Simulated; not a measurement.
Input (PBE0/def2-QZVPP): A basis named .json is the Basis Set Exchange file of that set.

Input:
```yaml
crystal:
  periodic: [false, false, false]
  atoms:
    - {symbol: C, position_ang: [0.05642585, 0.73130304, -0.13077437]}
    - {symbol: C, position_ang: [1.52312736, 0.67639230, 0.04806753]}
    - {symbol: Cl, position_ang: [-0.86834479, -0.70435064, 0.04930713]}
    - {symbol: H, position_ang: [-0.46096356, 1.53945918, -0.62387398]}
    - {symbol: H, position_ang: [1.93775869, 1.68571894, 0.03825061]}
    - {symbol: H, position_ang: [1.79264150, 0.19872643, 0.99385005]}
    - {symbol: H, position_ang: [2.01510562, 0.10388438, -0.75020696]}
basis:
  gaussian:
    orbitals: def2-QZVPP.json
hamiltonian:
  xc: {name: PBE0}
magnetization: {spin_polarized: true, initial_magnetization: 1}
```

Output:

```
WARN dft: RAYON_NUM_THREADS=4 ignored (pool sized by the plan → 4); use --threads N
Functional definition: PBE0
integrals: 0.20 GiB planned
964 factors; their error is unknown
mean field: 2.36 GiB planned
mean field evaluation 1: about -14648.0329 eV, gradient 3.9e1 eV
mean field evaluation 2: about -14642.2092 eV, gradient 5.1e1 eV
mean field evaluation 4: about -14655.3658 eV, gradient 3.1e0 eV
mean field evaluation 8: about -14655.4088 eV, gradient 6.4e-2 eV
mean field evaluation 16: about -14655.4218 eV, gradient 3.9e-4 eV
mean field -14655.42179154 eV, -538.5768170374 hartree, gradient 2.0e-5 eV, S^2 0.755836; 0 other end points of the search recorded, 0 dependent functions left out
reference -14655.42182339 eV, -538.5768182077 hartree; 17, 16 occupied and 287, 288 virtual orbitals, 964 factors
Total energy: -14655.42182339 eV, -538.5768182077 hartree
```
